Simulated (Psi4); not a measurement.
# C5H5N (pyridine): a chain of runs, part 2 of 3

Psi4 1.11. Earlier steps stand in the parts before.

## Step 4: The doublet cation: a geometry optimisation at UPBE/pcseg-1 (density fitting) (run 3)

job.inp

```
memory 1600 mb

molecule geom {
  1 2
  C     -0.680297    -0.797454    -0.613973
  C     -0.432689    -1.000458     0.748819
  C      0.372725    -0.074720     1.427360
  N      0.926738     1.004916     0.845257
  C      0.678614     1.184906    -0.465304
  C     -0.112079     0.320683    -1.235919
  H     -1.305168    -1.498494    -1.181498
  H     -0.855206    -1.861633     1.280700
  H      0.587000    -0.204750     2.498660
  H      1.140081     2.072550    -0.923179
  H     -0.276909     0.522857    -2.301337
  symmetry c1
}

set {
  basis pcseg-1
  reference uks
}

opt('pbe')
```

Run with:

```bash
$ psi4 -i job.inp -o job.out -n 1
```

job.out:

```text
Psi4 1.11 release

gradient() will perform analytic gradient computation.

   => Loading Basis Set <=

    Name: PCSEG-1
    Role: ORBITAL
    Keyword: BASIS

         ---------------------------------------------------------
                                   SCF
                              UKS Reference
                        1 Threads,   1525 MiB Core
         ---------------------------------------------------------

  ==> Geometry <==

    Molecular point group: c1
    Full point group: C1

    Geometry (in Angstrom), charge = 1, multiplicity = 2:

       Center              X                  Y                   Z               Mass
    ------------   -----------------  -----------------  -----------------  -----------------
         C           -0.809047332741    -0.907399586965    -0.734622916585    12.000000000000
         C           -0.561439332741    -1.110403586965     0.628169083415    12.000000000000
         C            0.243974667259    -0.184665586965     1.306710083415    12.000000000000
[... 7 lines of this table left out ...]
         H           -0.405659332741     0.412911413035    -2.421986916585     1.007825032230

  Running in c1 symmetry.

  Rotational constants: A =      0.19958  B =      0.19158  C =      0.09775 [cm^-1]
  Rotational constants: A =   5983.23133  B =   5743.34473  C =   2930.41721 [MHz]
  Nuclear repulsion =  204.796557265549211

  Charge       = 1
  Multiplicity = 2
  Electrons    = 41
  Nalpha       = 21
  Nbeta        = 20

  ==> Algorithm <==

  SCF Algorithm Type is DF.
  DIIS enabled.
  MOM disabled.
  Fractional occupation disabled.
  Guess Type is SAD.
  Energy threshold   = 1.00e-08
  Density threshold  = 1.00e-08
  Integral threshold = 1.00e-12

  ==> Primary Basis <==

  Basis Set: PCSEG-1
    Blend: PCSEG-1
    Number of shells: 51
    Number of basis functions: 109
    Number of Cartesian functions: 115
    Spherical Harmonics?: true
    Max angular momentum: 2

  ==> DFT Potential <==

   => LibXC <=

    Version 7.1.2

   => Composite Functional: PBE <=

    PBE GGA Exchange-Correlation Functional

    Deriv               =              1
    GGA                 =           TRUE
    Meta                =          FALSE

    Exchange Hybrid     =          FALSE
    MP2 Hybrid          =          FALSE

   => Exchange Functionals <=

    1.0000     XC_GGA_X_PBE

   => Correlation Functionals <=

    1.0000     XC_GGA_C_PBE

   => LibXC Density Thresholds  <==

    XC_GGA_C_PBE:  1.00E-12
    XC_GGA_X_PBE:  1.00E-15

   => Molecular Quadrature <=

    Radial Scheme          =       TREUTLER
    Pruning Scheme         =           NONE
    Nuclear Scheme         =       TREUTLER

    Blocking Scheme        =         OCTREE
    BS radius alpha        =              1
    Pruning alpha          =              1
    Radial Points          =             75
    Spherical Points       =            302
    Total Points           =         233628
    Total Blocks           =           1802
    Max Points             =            256
    Max Functions          =            109
    Weights Tolerance      =       1.00E-15

   => Loading Basis Set <=

    Name: (PCSEG-1 AUX)
    Role: JKFIT
    Keyword: DF_BASIS_SCF

  ==> Integral Setup <==

  DFHelper Memory: AOs need 0.052 GiB; user supplied 0.522 GiB.
  SCF_SUBTYPE=INCORE selected. In-core MEM_DF algorithm will be used.
  Using in-core AOs.

  ==> MemDFJK: Density-Fitted J/K Matrices <==

    J tasked:                   Yes
    K tasked:                    No
    wK tasked:                   No
    Memory [MiB]:               534
    Algorithm:                 Core
    Schwarz Cutoff:           1E-12
    Mask sparsity (%):       1.7507
    Fitting Condition:        1E-10

   => Auxiliary Basis Set <=

  Basis Set: (PCSEG-1 AUX)
    Blend: DEF2-UNIVERSAL-JKFIT
    Number of shells: 180
    Number of basis functions: 542
    Number of Cartesian functions: 638
    Spherical Harmonics?: true
    Max angular momentum: 4

  Cached 100.0% of DFT collocation blocks in 0.596 [GiB].

  Minimum eigenvalue in the overlap matrix is 1.0016526314E-03.
  Reciprocal condition number of the overlap matrix is 1.6494978658E-04.
    Using symmetric orthogonalization.

  ==> Pre-Iterations <==

  SCF Guess: Superposition of Atomic Densities via on-the-fly atomic UHF (no occupation information).

   -------------------------
    Irrep   Nso     Nmo
   -------------------------
     A        109     109
   -------------------------
    Total     109     109
   -------------------------

  ==> Iterations <==

                           Total Energy        Delta E     RMS |[F,P]|

[... 2 lines left out ...]
   @DF-UKS iter   2:  -246.92744410206447    3.39198e-01   9.91519e-03 DIIS/ADIIS
[... 2 lines left out ...]
   @DF-UKS iter   5:  -247.56756157543657   -5.33780e-02   1.38441e-03 DIIS/ADIIS
[... 2 lines left out ...]
   @DF-UKS iter   8:  -247.57843140173946   -1.10202e-04   5.10949e-05 DIIS
[... 2 lines left out ...]
   @DF-UKS iter  11:  -247.57845010708235   -2.10264e-07   2.18635e-06 DIIS
[... 2 lines left out ...]
   @DF-UKS iter  14:  -247.57845016468076   -2.22289e-09   8.14614e-08 DIIS
[... 2 lines left out ...]
   @DF-UKS iter  17:  -247.57845016504291   -2.37605e-11   6.21214e-08 DIIS
[... 2 lines left out ...]
   @DF-UKS iter  20:  -247.57845016447146    4.15525e-11   1.70713e-08 DIIS
[... 10 lines left out ...]
   @Spin Contamination Metric:   4.029742218E-03
[... 2 lines left out ...]
   @S   Expected:                5.000000000E-01
[... 49 lines left out ...]
  @DF-UKS Final Energy:  -247.57845016447274
[... 5 lines left out ...]
    Two-Electron Energy =                 311.6200915334489991
[... 2 lines left out ...]
    VV10 Nonlocal Energy =                  0.0000000000000000
[... 25 lines left out ...]
 Dipole Y            :          1.2711546           -1.4268011           -0.1556465
[... 122 lines left out ...]
	                                 ==> Convergence Check <==
[... 8 lines left out ...]
	  Convergence Criteria     1.00e-06 *    3.00e-04 *             o    1.20e-03 *             o~
[... 139 lines left out ...]
   @DF-UKS iter   0:  -247.62978523507607   -2.47630e+02   1.81759e-03
[... 2 lines left out ...]
   @DF-UKS iter   3:  -247.59336787103075   -1.78521e-02   3.18184e-04 DIIS/ADIIS
[... 2 lines left out ...]
   @DF-UKS iter   6:  -247.59393688127281   -2.83412e-06   4.24510e-06 DIIS
[... 2 lines left out ...]
   @DF-UKS iter   9:  -247.59393702807125   -5.15274e-09   1.66793e-07 DIIS
[... 2 lines left out ...]
   @DF-UKS iter  12:  -247.59393702861379   -5.32623e-11   7.68579e-09 DIIS
[... 10 lines left out ...]
   @S^2 Expected:                7.500000000E-01
[... 2 lines left out ...]
   @S   Observed:                5.000000000E-01
[... 12 lines left out ...]
    Nuclear Repulsion Energy =            205.5628639840141432
[... 2 lines left out ...]
    DFT Exchange-Correlation Energy =     -35.1741692208616641
[... 2 lines left out ...]
    Total Energy =                       -247.5939370286137944
[... 25 lines left out ...]
 Dipole Z            :          1.0182085           -1.0631072           -0.0448987
[... 92 lines left out ...]
	Measures of convergence in internal coordinates in au.
[... 76 lines left out ...]
    Weights Tolerance      =       1.00E-15
[... 39 lines left out ...]
   @DF-UKS iter   1:  -247.59490972681962    2.33630e-02   2.25267e-04 DIIS/ADIIS
[... 2 lines left out ...]
   @DF-UKS iter   4:  -247.59526559867632   -2.75950e-05   2.00884e-05 DIIS
[... 2 lines left out ...]
   @DF-UKS iter   7:  -247.59526820792692   -1.18960e-08   2.28800e-07 DIIS
[... 2 lines left out ...]
   @DF-UKS iter  10:  -247.59526820837877   -2.92459e-11   4.12662e-08 DIIS
[... 2 lines left out ...]
  Energy and wave function converged.
[... 10 lines left out ...]
   @S^2 Observed:                7.537924897E-01
[... 3 lines left out ...]
    Final Occupation by Irrep:
[... 11 lines left out ...]
    One-Electron Energy =                -731.3958356956098896
[... 2 lines left out ...]
    Empirical Dispersion Energy =           0.0000000000000000
[... 25 lines left out ...]
 Dipole X            :          1.1131185           -1.1344901           -0.0213716
[... 44 lines left out ...]
    Weights Tolerance      =       1.00E-15
[... 54 lines left out ...]
	   Step    Total Energy     Delta E     Max Force     RMS Force      Max Disp      RMS Disp
[... 102 lines left out ...]
                           Total Energy        Delta E     RMS |[F,P]|
[... 3 lines left out ...]
   @DF-UKS iter   2:  -247.59526465734007    9.93190e-06   4.30075e-05 DIIS
[... 2 lines left out ...]
   @DF-UKS iter   5:  -247.59527668821400   -1.12058e-09   5.81500e-07 DIIS
[... 2 lines left out ...]
   @DF-UKS iter   8:  -247.59527669030518   -2.78533e-12   5.99510e-09 DIIS
[... 10 lines left out ...]
   @S^2 Expected:                7.500000000E-01
[... 2 lines left out ...]
   @S   Observed:                5.000000000E-01
[... 41 lines left out ...]
    Final Occupation by Irrep:
              A
    DOCC [    20 ]
    SOCC [     1 ]
    NA   [    21 ]
    NB   [    20 ]

  @DF-UKS Final Energy:  -247.59527669030518

   => Energetics <=

    Nuclear Repulsion Energy =            205.9546154413343970
    One-Electron Energy =                -731.1780358240937403
    Two-Electron Energy =                 312.8128915722488728
    DFT Exchange-Correlation Energy =     -35.1847478797947559
    Empirical Dispersion Energy =           0.0000000000000000
    VV10 Nonlocal Energy =                  0.0000000000000000
    Total Energy =                       -247.5952766903051838

  UHF NO Occupations:
  HONO-2 :   19  A 1.9995635
  HONO-1 :   20  A 1.9989404
  HONO-0 :   21  A 1.0000000
  LUNO+0 :   22  A 0.0010596
  LUNO+1 :   23  A 0.0004365
  LUNO+2 :   24  A 0.0001510
  LUNO+3 :   25  A 0.0000723

Computation Completed

Properties will be evaluated at   0.000000,   0.000000,   0.000000 [a0]

Properties computed using the SCF density matrix

 Multipole Moments:

 ------------------------------------------------------------------------------------
     Multipole            Electronic (a.u.)      Nuclear  (a.u.)        Total (a.u.)
 ------------------------------------------------------------------------------------

 L = 1.  Multiply by 2.5417464519 to convert [e a0] to [Debye]
 Dipole X            :          1.1132848           -1.1343045           -0.0210197
 Dipole Y            :          1.2486503           -1.2722557           -0.0236054
 Dipole Z            :          1.0109266           -1.0300288           -0.0191023
 Magnitude           :                                                    0.0369315

 ------------------------------------------------------------------------------------

	total time  =          7 seconds =       0.12 minutes

         ------------------------------------------------------------
                                   SCF GRAD
         ------------------------------------------------------------

  ==> Geometry <==

    Molecular point group: c1
    Full point group: C1

    Geometry (in Angstrom), charge = 1, multiplicity = 2:

       Center              X                  Y                   Z               Mass
    ------------   -----------------  -----------------  -----------------  -----------------
         C           -0.782419744808    -0.877522931082    -0.710460821520    12.000000000000
         C           -0.553328863668    -1.107474604664     0.650000235297    12.000000000000
         C            0.254116421882    -0.195006759812     1.366983577117    12.000000000000
[... 7 lines of this table left out ...]
         H           -0.385424581689     0.444544218829    -2.425482986919     1.007825032230

  Nuclear repulsion =  205.954615441334397

   => Molecular Quadrature <=

    Radial Scheme          =       TREUTLER
    Pruning Scheme         =           NONE
    Nuclear Scheme         =       TREUTLER

    Blocking Scheme        =         OCTREE
    BS radius alpha        =              1
    Pruning alpha          =              1
    Radial Points          =             75
    Spherical Points       =            302
    Total Points           =         233653
    Total Blocks           =           1790
    Max Points             =            256
    Max Functions          =            109
    Weights Tolerance      =       1.00E-15

  -Total Gradient:
     Atom            X                  Y                   Z
    ------   -----------------  -----------------  -----------------
       1       -0.000184551153    -0.000206261500    -0.000165975484
       2        0.000125304579     0.000152573767     0.000080422535
       3       -0.000067940753    -0.000101072183     0.000001710621
[... 7 lines of this table left out ...]
      11       -0.000004311003     0.000006181715    -0.000030874716

	total time  =          2 seconds =       0.03 minutes

    			-----------------------------------------

    			 OPTKING 3.0: for geometry optimizations

    			        with contributions from

    			-----------------------------------------

	                            ===> Fragment 1 <==

	 Z (Atomic Numbers)          Masses                          Geom
	       6.000000            12.000000         -1.47855903 -1.65827801 -1.34257638
	       6.000000            12.000000         -1.04564001 -2.09282369  1.22832243
	       6.000000            12.000000          0.48021044 -0.36850937  2.58322458
[... 7 lines of this table left out ...]
	       1.000000             1.007825         -0.72834690  0.84006682 -4.58349857

	 - Coordinate -           - BOHR/RAD -       - ANG/DEG -
	 R(1,2)           =         2.643061           1.398647
	 R(1,6)           =         2.643067           1.398651
	 R(1,7)           =         2.077013           1.099108
[... 43 lines of this table left out ...]
	 D(10,5,6,11)     =        -0.000017          -0.000999

	        --- Internal Coordinate Step in ANG or DEG, aJ/ANG or AJ/DEG ---
	-------------------------------------------------------------------------------
	           Coordinate      Previous         Force          Change          New
	           ----------      --------        ------          ------        ------
	               R(1,2)       1.39865       -0.00067       -0.00010       1.39855
	               R(1,6)       1.39865       -0.00069       -0.00010       1.39855
	               R(1,7)       1.09911        0.00041        0.00007       1.09918
[... 43 lines of this table left out ...]
	         D(10,5,6,11)      -0.00100       -0.00000       -0.00025      -0.00125
	-------------------------------------------------------------------------------

	                                 ==> Convergence Check <==

	Measures of convergence in internal coordinates in au.

	Criteria marked as inactive (o), active & met (*), and active & unmet ( ).

	----------------------------------------------------------------------------------------------
	   Step    Total Energy     Delta E     Max Force     RMS Force      Max Disp      RMS Disp
	----------------------------------------------------------------------------------------------
	  Convergence Criteria     1.00e-06 *    3.00e-04 *             o    1.20e-03 *             o
	----------------------------------------------------------------------------------------------
	     4    -247.59527669   -8.48e-06      1.20e-04 *    4.17e-05 o    5.96e-04 *    1.75e-04 o  ~
	----------------------------------------------------------------------------------------------

Next Geometry in Ang
	Fragment 1 (Ang)

	    C  -0.7822475616  -0.8773407298  -0.7103124668
	    C  -0.5534182602  -1.1076117169   0.6500341043
	    C   0.2541188241  -0.1950375579   1.3670062092
[... 7 lines of this table left out ...]
	    H  -0.3855489517   0.4443962293  -2.4256131091

    Final optimized geometry and variables:
    Molecular point group: c1
    Full point group: C1

    Geometry (in Angstrom), charge = 1, multiplicity = 2:

    C           -0.782419744808    -0.877522931082    -0.710460821520
    C           -0.553328863668    -1.107474604664     0.650000235297
    C            0.254116421882    -0.195006759812     1.366983577117
[... 7 lines of this table left out ...]
    H           -0.385424581689     0.444544218829    -2.425482986919

    Psi4 run time: 0:00:52.23

[set-up sections that repeat, and orbital energies of the middle runs, are left out above]
```

The script printed:

```text
Optimizer: Optimization complete!
```

Wall time 53 s (1 thread of Intel Xeon 6975P-C (Granite Rapids), shared host); peak memory 0.94 GiB.

Step by step:

```tsv
step	energy from the first frame kept (eV)	largest force (eV/Å)
0	0.0000	4.7279
1	-0.4214	1.1889
2	-0.4576	0.0707
3	-0.4579	0.0166
```

After the run. Bond lengths: C1–C2 1.399 Å, C2–C3 1.414 Å, C3–N4 1.314 Å, N4–C5 1.314 Å, C1–C6 1.399 Å, C5–C6 1.414 Å, C1–H7 1.099 Å, C2–H8 1.098 Å, C3–H9 1.100 Å, C5–H10 1.100 Å, C6–H11 1.098 Å. Some angles: C1–C2–C3 118.7°, C2–C1–C6 121.1°, C2–C3–N4 114.6°, C3–N4–C5 132.2°, N4–C5–C6 114.6°, C1–C6–C5 118.7°, C1–C2–H8 123.3°, C3–C2–H8 118.0°, C2–C1–H7 119.4°, C6–C1–H7 119.4°.

(Part 2 of 3 ends here.)
